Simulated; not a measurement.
Rock-salt YN, treated with rVV10 (PAW).

Settings: plane-wave cutoff 520 eV, 12×12×12 k mesh, Fermi–Dirac smearing 0.01 eV, scalar-relativistic PAW data made under PBE.

Cell (relaxed at this level):

```
YN
1.0
    0.00000     2.46447     2.46447
    2.46447     0.00000     2.46447
    2.46447     2.46447     0.00000
Y N
1 1
Cartesian
  0.00000   0.00000   0.00000
  2.46447   2.46447   2.46447
```

Question: Give the computed direct gap at Γ, band gap, bulk modulus and pressure derivative B′ of the bulk modulus.

Answer: 
- direct gap at Γ: 3.09 eV
- band gap: 0.25 eV
- bulk modulus: 159 GPa
- pressure derivative B′ of the bulk modulus: 4.2

Spin–orbit coupling is not included.

The computed numbers hold no vibrational or temperature effects.

The result took around 13 core-seconds (rough).
